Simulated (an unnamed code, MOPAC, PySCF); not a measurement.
Bonds to the group Y in Y-Te(OH). Gas-phase values, no solvent. Each species was relaxed from one start; no search for lower structures was made at this level. In the def2 sets, heavy atoms carry core potentials. Strings in code marks are SMILES.

Quantity: electronic energy of homolysis of the metal–ligand bond (relaxed doublet parts, no counterpoise, zero-point or spin–orbit term), in kJ/mol. HF references are unrestricted for open shells and restricted for singlets. Semi-empirical values (MOPAC) are differences of heats of formation.

Level 1: frozen-core MP2/def2-TZVPP // B3LYP-D3(BJ)/def2-SVP (unnamed code)
Level 2: HF/6-31G* (LANL2DZ on Te) // B3LYP-D3(BJ)/def2-SVP (PySCF)
Level 3: HF/def2-TZVPP // B3LYP-D3(BJ)/def2-SVP (unnamed code)
Level 4: AM1 // B3LYP-D3(BJ)/def2-SVP (MOPAC)

```csv
species,level 1,level 2,level 3,level 4
n-butyl: `CCCC[Te]O`,(withheld),122.1,116.7,(withheld)
"tert-butyl: `CC(C)(C)[Te]O` (C–C–Te–O torsion 58°, C–Te–O–H torsion 94°)",263.7,97.6,89.9,160.9
trifluoromethyl: `C([Te]O)(F)(F)F` (H–O–Te–C torsion 85°),237.4,87.2,(withheld),133.9
"isopropyl: `CC(C)[Te]O` (C–C–Te–O torsion -42°, C–Te–O–H torsion 94°)",261.2,108.6,(withheld),169.5
"2,2,2-trifluoroethyl: `FC(F)(F)C[Te]O` (H–O–Te–C torsion -81°, O–Te–C–C torsion 80°)",271.3,(withheld),122.9,214.7
```

Problem. Some entries are withheld; supply them.

Solution. 
- n-butyl: `CCCC[Te]O`, level 1: 267.2
- n-butyl: `CCCC[Te]O`, level 4: 184.5
- trifluoromethyl: `C([Te]O)(F)(F)F` (H–O–Te–C torsion 85°), level 3: 101.4
- isopropyl: `CC(C)[Te]O` (C–C–Te–O torsion -42°, C–Te–O–H torsion 94°), level 3: 102.9
- 2,2,2-trifluoroethyl: `FC(F)(F)C[Te]O` (H–O–Te–C torsion -81°, O–Te–C–C torsion 80°), level 2: 124.8
